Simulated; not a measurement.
Input file for the program: U-CCSD(T)/cc-pVTZ on H2O (SMILES O), a point of a bond scan (R = 0.963 Å).

Input:
```yaml
crystal:
  periodic: [false, false, false]
  atoms:
    - {symbol: O, position_ang: [-0.00055017, 0.11688585, 0.00000000]}
    - {symbol: H, position_ang: [-0.76280643, -0.47114422, 0.00000000]}
    - {symbol: H, position_ang: [0.76720777, -0.46394262, 0.00000000]}
basis:
  gaussian:
    orbitals: cc-pVTZ
correlation: {method: ccsd_t, electrons: outside_noble_gas}
scf: {omitted_lower_state_checks: [cluster_reference]}
magnetization: {spin_polarized: true, initial_magnetization: 0}
```

Problem. What total energy does the run end on?

Solution. -76.3321 hartree (reference determinant -76.0568, T1 diagnostic 0.007).
